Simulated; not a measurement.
Molecular dynamics of C2H6NO, charge +1

Input file:

```yaml
crystal:
  periodic: [false, false, false]
  atoms:
    - { symbol: C, position_ang: [0.214548, 1.831063, -0.693196] }
    - { symbol: O, position_ang: [-0.237366, 1.010196, 0.212536] }
    - { symbol: C, position_ang: [0.094186, -0.745847, -0.059909] }
    - { symbol: "N", position_ang: [-0.439367, -1.535143, 0.953789] }
    - { symbol: H, position_ang: [-0.044522, 2.944788, -0.512042] }
    - { symbol: H, position_ang: [0.821575, 1.543234, -1.621829] }
    - { symbol: H, position_ang: [-0.435915, -0.895085, -1.038969] }
    - { symbol: H, position_ang: [1.193158, -0.78955, -0.197981] }
    - { symbol: H, position_ang: [-0.108137, -1.477643, 1.963703] }
    - { symbol: H, position_ang: [-1.46813, -1.73429, 0.877404] }
total_charge: 1
magnetization:
  spin_polarized: true
basis:
  gaussian: { orbitals: STO-3G }
hamiltonian:
  xc: blyp
  dispersion: d4
md:
  timestep: 0.5
  n_steps: 100
  ensemble: nvt_langevin
  temperature: 1500.0
  initial_velocities: maxwell_boltzmann
  seed: 351521
  friction: 0.02
```

Run as:

```bash
$ dft run input.yaml --threads 1 --pin off --max-ram 2048MiB --backend cpu --events-out ev --progress --plain --runs-dir out
```

It goes on from the last frame of an earlier run, with new velocities.

Output, in part (step lines, the closing report, with atoms numbered from 0):

```
md step     0: t =     0.00 fs  T =  1350.0 K  F+E_penalty+E_count = -5625.55603533 eV  E_kin = 1.745010 eV  (27 SCF iters)
[... lines left out ...]
Total energy: -5623.67786079 eV, -206.6663495183 hartree
Atom 0 at     0.241839     1.400659    -1.163095 Å, force    -0.397790    -1.138998     2.163264 eV/Å
Atom 1 at     0.302465     1.024538     0.125414 Å, force    -0.178837    -0.281235    -1.808116 eV/Å
Atom 2 at    -0.009447    -0.757144     0.072488 Å, force     8.469559    -0.331031    -5.527320 eV/Å
Atom 3 at    -0.510697    -1.576367     0.980091 Å, force     1.453696    -1.162534     3.844295 eV/Å
Atom 4 at     0.736266     2.307029    -1.538896 Å, force     0.345808     1.132671     0.007584 eV/Å
Atom 5 at    -0.296336     0.732165    -1.876907 Å, force    -0.005672    -0.016523    -0.583221 eV/Å
Atom 6 at    -0.288223    -0.897481    -1.029667 Å, force    -1.297758     0.329341     1.188109 eV/Å
Atom 7 at     1.170383    -1.131179    -0.039589 Å, force    -2.263714     2.032434     0.699755 eV/Å
Atom 8 at    -0.225310    -1.510407     2.004783 Å, force     1.073449    -0.388388    -0.309472 eV/Å
Atom 9 at    -1.452528    -1.423679     1.002632 Å, force    -7.198739    -0.175737     0.325123 eV/Å
Dipole moment:    -0.132069     0.154583    -0.177688 e Å
```

The steps, from the saved trajectory:

```tsv
time (fs)	T (K)	potential energy less start (eV)
0.0	1350	0.000
1.5	1263	0.432
3.0	927	0.920
4.5	1140	1.055
6.0	937	1.110
7.5	775	1.231
9.0	1076	0.769
10.5	1288	0.690
12.0	974	0.967
13.5	775	0.975
15.0	880	0.897
16.5	987	0.776
18.0	1005	0.813
19.5	1426	0.560
21.0	1499	0.593
22.5	1328	1.051
24.0	992	1.496
25.5	1012	1.491
27.0	1286	1.209
28.5	1347	0.991
30.0	1689	0.628
31.5	1542	0.714
33.0	1294	1.049
34.5	1212	1.184
36.0	1379	1.119
37.5	1483	1.296
39.0	1392	1.318
40.5	1721	1.021
42.0	1553	1.368
43.5	1174	1.870
45.0	1235	1.811
46.5	1748	1.427
48.0	1587	1.696
49.5	1497	1.917
```

The run went to its last step. A run of 0.05 ps of so small a system gives no equilibrium averages. Limits of this set-up: minimal basis, the dipole of an ion depends on the origin.

The same pairs are bonded in the first frame and the last. Pairs count as bonded within 1.25 times the sum of covalent radii (0.12 Å more for H–H).

Last frame:

```xyz
10
Properties=species:S:1:pos:R:3
C 0.242 1.401 -1.163
O 0.302 1.024 0.125
C -0.009 -0.757 0.072
N -0.511 -1.576 0.980
H 0.736 2.307 -1.539
H -0.296 0.732 -1.877
H -0.288 -0.897 -1.030
H 1.170 -1.131 -0.040
H -0.225 -1.510 2.005
H -1.452 -1.424 1.003
```

The run took 2.9 min on 1 thread of Arm Neoverse V2 (shared host), peak memory 0.11 GiB.
